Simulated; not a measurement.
# Counterpoise correction, worked out

The pair of CH$_{3}$F (SMILES CF, atoms 1–5) and CH$_{3}$F (SMILES CF, atoms 6–10), both closed shells, in one local arrangement (a lower one may exist), relaxed at PBE0-D4/def2-TZVP:

```tsv
atom	x (Å)	y (Å)	z (Å)
C1	-0.0252	0.1408	-1.9640
F2	-0.0743	-0.0873	-3.3232
H3	0.7918	0.8300	-1.7438
H4	0.1435	-0.8076	-1.4497
H5	-0.9715	0.5752	-1.6374
C6	0.0278	-0.1715	2.0711
F7	0.0162	0.7292	1.0268
H8	1.0190	-0.6248	2.1381
H9	-0.7235	-0.9418	1.8845
H10	-0.2036	0.3578	2.9976
```

Computed with an electronic-structure code (basis: def2-TZVPPD); correlated methods freeze the cores.

CCSD(T) total energies in eV:

| system | geometry | basis functions | energy |
| --- | --- | --- | --- |
| pair | pair | all | -7595.75367 |
| CH$_{3}$F | as in the pair | all (partner as ghosts) | -3797.84675 |
| CH$_{3}$F | as in the pair | all (partner as ghosts) | -3797.84842 |
| CH$_{3}$F | as in the pair | its own | -3797.84063 |
| CH$_{3}$F | as in the pair | its own | -3797.84093 |
| CH$_{3}$F | free (PBE0-D4 minimum) | its own | -3797.83982 |
| CH$_{3}$F | free (PBE0-D4 minimum) | its own | -3797.83986 |

Question: Work out the interaction energy with and without the counterpoise correction, the superposition error, and the binding energy from the relaxed fragments.

Answer: Without correction: -7595.75367 − (-3797.84063) − (-3797.84093) = -0.07211 eV.
With correction (each fragment in the whole basis): -7595.75367 − (-3797.84675) − (-3797.84842) = -0.05850 eV = -1.35 kcal/mol.
The superposition error is the difference, 0.01361 eV, 19 % of the uncorrected value: each fragment borrows its partner's functions.
Deformation from the free shapes: -0.00081 eV for CH$_{3}$F and -0.00107 eV for CH$_{3}$F (a small negative value is possible, since the free shapes are minima of another method).
Binding energy from relaxed fragments: -0.05850 + (-0.00081) + (-0.00107) = -0.06038 eV = -1.39 kcal/mol (electronic, without zero-point energy; negative means bound). For comparison, the corrected interaction energy by CCSD(T) at an estimated basis limit (MP2 extrapolated from triple and quadruple zeta, plus CCSD(T) − MP2 in triple zeta) is -0.063 eV; triple zeta with the correction binds less.

No T1 diagnostic of these runs exceeds 0.011.

For scale, one of the runs: CCSD(T)/def2-TZVPPD, 256 basis functions, launched by `dft run in.yaml --threads 4 --pin off --events-out ev --progress --plain --max-ram 9574MiB`. The run took 35 s on 4 CPU threads of an Intel Xeon 6975P-C (shared host), with 6.8 GiB of host memory at its peak.
